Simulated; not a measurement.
C3H7FS, SMILES CSC(C)F: vertical energies of changing the electron count, run with the Python package of the program (0.2.0).

The script, `c3h7fs.py`:
```python
# -*- coding: utf-8 -*-
"""Vertical ionisation energy of C3H7FS."""

import dft


def single_point(molecule, charge=0, unpaired=0):
    calc = molecule.calculation().basis(gaussian="cc-pVDZ").functional("pbe")
    if charge:
        calc = calc.charge(charge)
    if unpaired:
        calc = calc.spin("collinear", total=unpaired)
    report = calc.run(threads=1, backend="cpu").report
    if report["published_state_doubts"]:
        print("  doubts:", report["published_state_doubts"])
    return report["free_energy_ev"]


def main():
    geometry_ang = [
        ("C", (-1.2147, 1.3343, -0.171)),
        ("S", (-0.7843, 0.404, 1.263)),
        ("C", (0.7719, -0.2428, 0.6482)),
        ("C", (0.6928, -1.4044, -0.2875)),
        ("F", (1.4877, 0.7304, -0.0045)),
        ("H", (-0.5255, 2.1751, -0.3884)),
        ("H", (-1.3535, 0.7426, -1.0573)),
        ("H", (-2.1849, 1.8789, 0.012)),
        ("H", (1.4082, -0.534, 1.5661)),
        ("H", (0.0983, -1.117, -1.1751)),
        ("H", (0.0638, -2.2382, 0.2096)),
        ("H", (1.6174, -1.7841, -0.5812)),
    ]
    system = dft.Crystal.molecule()
    for symbol, xyz in geometry_ang:
        system = system.atom(symbol, xyz)

    # delta-SCF style differences, no relaxation
    parent = single_point(system, 0, 0)
    cation = single_point(system, 1, 1)
    print(f"E(N)   = {parent:.5f} eV")
    print(f"E(N-1) = {cation:.5f} eV  (1 unpaired)")
    print(f"vertical ionisation energy {cation - parent:.3f} eV")


if __name__ == "__main__":
    main()
```

What does it cost to change the electron count at this fixed geometry?

At this unrelaxed geometry removing an electron costs 8.69 eV.

The run itself:

```console
$ python c3h7fs.py
E(N)   = -16765.47078 eV
E(N-1) = -16756.77971 eV  (1 unpaired)
vertical ionisation energy 8.691 eV
```

Caveats:
- Total energies depend on the basis set; only differences at equal settings carry meaning.
- The geometry is a force-field or estimated start, not a minimum of this method, and the basis set is short of its limit. All parts are taken at fixed geometry, without zero-point energy. At an unrelaxed start these energies can be a whole eV from those at the minimum, and a small affinity can change sign.
- By the engine's processor time: 6.5 s on 1 thread of Intel(R) Xeon(R) Processor @ 2.30GHz, with other jobs on the host, peak memory 0.29 GiB.
